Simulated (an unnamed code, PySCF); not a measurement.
This unnamed-code input computes a CCSD(T)/cc-pVDZ energy:

Unnamed-code input:
```yaml
crystal:
  periodic: [false, false, false]
  atoms:
    - {symbol: F, position_ang: [-1.12968485, -0.21998396, 0.01408414]}
    - {symbol: C, position_ang: [-0.02344835, 0.49606341, 0.02044072]}
    - {symbol: F, position_ang: [1.14531708, -0.11072499, -0.02771129]}
basis:
  gaussian:
    orbitals: cc-pVDZ
magnetization: {spin_polarized: true, initial_magnetization: 2}
correlation: {method: ccsd_t, electrons: outside_noble_gas}
```

Question: Write an input for the same energy in PySCF and say what it gives.

Answer: 
```python
from pyscf import gto, scf, mp, cc as ccmod

mol = gto.M(
    atom='''
    F    -1.12968485   -0.21998396    0.01408414
    C    -0.02344835    0.49606341    0.02044072
    F     1.14531708   -0.11072499   -0.02771129
    ''',
    basis='cc-pvdz',
    charge=0,
    spin=2,
    verbose=4,
)

mf = scf.UHF(mol)
mf.conv_tol = 1e-10
mf.max_cycle = 100
mf.kernel()
mo, _, stable, _ = mf.stability(return_status=True)
if not stable:
    mf.kernel(mf.make_rdm1(mo, mf.mo_occ))
mp2 = mp.MP2(mf, frozen=3).run()
cc = ccmod.CCSD(mf, frozen=3)
cc.max_cycle = 100
cc.kernel()
et = cc.ccsd_t()
print(f'E(CCSD(T)) = {cc.e_tot + et:.9f}')
```
It gives -237.09592 Eh, and the unnamed code -237.09592 Eh, a difference of 0.00 mEh.

This is an excited triplet: at this geometry the singlet lies 2.05 eV lower at RI-MP2/CBS(aug-cc-pVTZ,aug-cc-pVQZ)+[CCSD(T)-MP2]/aug-cc-pVTZ.
